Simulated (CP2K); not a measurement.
# PM6 run of C2H4ClF (1-chloro-2-fluoroethane)

Aim: the vertical electron affinity of C2H4ClF (1-chloro-2-fluoroethane) at PM6, from 2 runs. 

The calculation is run with CP2K 2026.2.

5 further runs of the same task are left out: 4 that didn't finish, 1 set aside as unsound or not needed.

## 1. The molecule

C2H4ClF has 8 atoms, charge 0, and is taken as a singlet. As SMILES, `FCCCl`. The shape is that of a PBE0-D4/def2-TZVP optimisation. This is one conformer, not always the lowest.

Bond lengths: F1–C2 1.375 Å, C2–C3 1.501 Å, C3–Cl4 1.778 Å, C2–H5 1.093 Å, C2–H6 1.096 Å, C3–H7 1.090 Å, C3–H8 1.091 Å. Some angles: F1–C2–C3 110.9°, C2–C3–Cl4 112.2°, F1–C2–H5 108.3°, F1–C2–H6 108.0°, C3–C2–H5 111.2°, C3–C2–H6 109.0°, C2–C3–H7 110.7°, C2–C3–H8 109.7°, Cl4–C3–H7 107.4°, Cl4–C3–H8 107.5°.

## 2. The energy at PM6

The input, gas.inp:

```
&GLOBAL
   PROJECT gas
   RUN_TYPE ENERGY
   PRINT_LEVEL MEDIUM
&END GLOBAL

&FORCE_EVAL
   METHOD Quickstep
   &DFT
      &QS
         METHOD PM6
         EPS_DEFAULT 1.0E-10
         &SE
            &COULOMB
               CUTOFF [angstrom] 50
               RC_RANGE [angstrom] 0
            &END COULOMB
            &EXCHANGE
               CUTOFF [angstrom] 50
               RC_RANGE [angstrom] 0
            &END EXCHANGE
         &END SE
      &END QS
      ! cluster boundary conditions
      &POISSON
         PERIODIC NONE
         POISSON_SOLVER ANALYTIC
      &END POISSON
      &SCF
         SCF_GUESS ATOMIC
         EPS_SCF 1.0E-07
         MAX_SCF 150
         ADDED_MOS 2
         &DIAGONALIZATION
            ALGORITHM STANDARD
         &END DIAGONALIZATION
         &MIXING
            METHOD DIRECT_P_MIXING
            ALPHA 0.4
         &END MIXING
      &END SCF
      ! extra output
      &PRINT
         &MOMENTS
            PERIODIC F
            REFERENCE COM
            MAX_MOMENT 1
         &END MOMENTS
         &MO ON
            ENERGIES T
            OCCUPATION_NUMBERS T
            NDIGITS 6
            &EACH
               QS_SCF 0
            &END EACH
            ADD_LAST NUMERIC
         &END MO
         &HIRSHFELD OFF
         &END HIRSHFELD
      &END PRINT
   &END DFT
   ! atoms, cell and kinds
   &SUBSYS
      ! box in angstrom
      &CELL
         ABC 18.6 18.9 18.7
         PERIODIC NONE
      &END CELL
      &COORD
         F      7.978050     9.929855    10.639660
         C      9.171470    10.102725     9.978050
         C      9.615480     8.821785     9.333440
         Cl     8.555700     8.344085     7.988270
         H      9.041120    10.893925     9.234980
         H      9.924650    10.412865    10.711730
         H      9.611820     8.006075    10.055980
         H     10.621950     8.942325     8.931180
      &END COORD
   &END SUBSYS
&END FORCE_EVAL
```

Launch:

```
OMP_NUM_THREADS=1 cp2k.psmp gas.inp > gas.out
```

Log:

```text
CP2K| version string:                                       CP2K version 2026.2
[...]
 GLOBAL| Method name                                                        CP2K
[...]
 GLOBAL| Run type                                                         ENERGY
[...]
                             - Atoms:                                          8
[...]
                             - Spherical basis functions:                     25
[...]
 Number of electrons:                                                         26
[...]
     1 P_Mix/Diag. 0.40E+00    0.0     0.69212294       -32.8438776385 -3.28E+01
[...]
    22 DIIS/Diag.  0.12E-06    0.0     0.00000008       -37.6770996620 -9.95E-14
  *** SCF run converged in    22 steps ***
  Core-core repulsion energy [eV]:                           1650.77085142756937
  Core Hamiltonian energy [eV]:                             -1667.62439863398413
  Two-electron integral energy [eV]:                        -2016.78494859796479
  Electronic energy [eV]:                                   -2676.01687293296618
  Total energy [eV]:                                        -1025.24602150539727
  Atomic reference energy [eV]:                              1022.39263303944585
  Heat of formation [kcal/mol]:                               -65.80070641543846
[...]
 SE_DIPOLE| Moment [Debye]         -2.52945470      -0.71897719      -0.65033850
 SE_DIPOLE| Derivative [a.u.]       0.00000000       0.00000000       0.00000000
 ENERGY| Total FORCE_EVAL ( QS ) energy [hartree]            -37.677099662036298
[...]
```

It took 0.3 s on 1 thread of Arm Neoverse V1, shared host.

## 3. The doublet anion

The input, run.inp:

```
&GLOBAL
    PROJECT_NAME run
    RUN_TYPE ENERGY
    PRINT_LEVEL MEDIUM
&END GLOBAL
&FORCE_EVAL
    METHOD QUICKSTEP
    &DFT
        CHARGE -1
        MULTIPLICITY 2
        LSD T
        # Quickstep
        &QS
            METHOD PM6
            EPS_DEFAULT 1.0E-10
            &SE
                &COULOMB
                    CUTOFF [angstrom] 50
                    RC_RANGE [angstrom] 0
                &END COULOMB
                &EXCHANGE
                    CUTOFF [angstrom] 50
                    RC_RANGE [angstrom] 0
                &END EXCHANGE
            &END SE
        &END QS
        # no periodic images
        &POISSON
            PERIODIC NONE
            POISSON_SOLVER ANALYTIC
        &END POISSON
        # self-consistent field
        &SCF
            SCF_GUESS ATOMIC
            EPS_SCF 1.0E-07
            MAX_SCF 40
            &OT ON
                MINIMIZER CG
                PRECONDITIONER FULL_SINGLE_INVERSE
            &END OT
            &OUTER_SCF
                EPS_SCF 1.0E-07
                MAX_SCF 10
            &END OUTER_SCF
        &END SCF
        # extra output
        &PRINT
            &MOMENTS
                PERIODIC F
                REFERENCE COM
                MAX_MOMENT 1
            &END MOMENTS
            &MO_CUBES
                NLUMO 3
                NHOMO -1
                WRITE_CUBE F
            &END MO_CUBES
            &HIRSHFELD OFF
            &END HIRSHFELD
        &END PRINT
    &END DFT
    # atoms, cell and kinds
    &SUBSYS
        # vacuum box
        &CELL
            ABC [angstrom] 18.6 18.9 18.7
            PERIODIC NONE
        &END CELL
        &COORD
            F      7.978050     9.929855    10.639660
            C      9.171470    10.102725     9.978050
            C      9.615480     8.821785     9.333440
            Cl     8.555700     8.344085     7.988270
            H      9.041120    10.893925     9.234980
            H      9.924650    10.412865    10.711730
            H      9.611820     8.006075    10.055980
            H     10.621950     8.942325     8.931180
        &END COORD
    &END SUBSYS
&END FORCE_EVAL
```

Launch:

```
OMP_NUM_THREADS=1 cp2k.psmp -i run.inp -o run.out
```

Log:

```text
CP2K| version string:                                       CP2K version 2026.2
[...]
 GLOBAL| Method name                                                        CP2K
[...]
 GLOBAL| Run type                                                         ENERGY
[...]
                             - Atoms:                                          8
[...]
                             - Spherical basis functions:                     25
[...]
 Number of electrons:                                                         14
[...]
     1 OT CG       0.80E-01    0.0     0.16984442       -32.7319615891 -3.27E+01
[...]
    18 OT CG       0.47E+00    0.0     0.00000009       -37.6699087951 -4.23E-12
  *** SCF run converged in    18 steps ***
  Core-core repulsion energy [eV]:                           1650.77085142756937
  Core Hamiltonian energy [eV]:                             -1707.55112639101640
  Two-electron integral energy [eV]:                        -1936.54014620434964
  Electronic energy [eV]:                                   -2675.82119949319122
  Total energy [eV]:                                        -1025.05034806562185
  Atomic reference energy [eV]:                              1022.39263303944585
  Heat of formation [kcal/mol]:                               -61.28836934055496
[...]
 SE_DIPOLE| Moment [Debye]         -1.30093191      -2.67173614      -2.71153174
 SE_DIPOLE| Derivative [a.u.]       0.00000000       0.00000000       0.00000000
 *** WARNING in qs_scf_post_se.F:140 :: Printing of MO cube files not ***
 *** implemented for Semi-Empirical method.                           ***
 ENERGY| Total FORCE_EVAL ( QS ) energy [hartree]            -37.669908795125345
[...]
```

Run time: 1.4 s. Hardware: 1 thread of Arm Neoverse V1, shared host.

## 4. Outcome

Level: PM6.

```
                                         quantity           value
                    singlet C2H4ClF: total energy    -37.67710 Eh
                   singlet C2H4ClF: dipole moment          2.71 D
                     singlet C2H4ClF: HOMO energy       -10.80 eV
                     singlet C2H4ClF: LUMO energy         0.60 eV
                   singlet C2H4ClF: HOMO–LUMO gap        11.40 eV
               singlet C2H4ClF: heat of formation  -65.8 kcal/mol
                      doublet anion: total energy    -37.66991 Eh
                 doublet anion: heat of formation  -61.3 kcal/mol
vertical electron affinity (to the doublet anion)       -0.196 eV
```

In words: The anion lies 0.20 eV (18.9 kJ/mol) above the neutral: the electron isn't bound at this level.
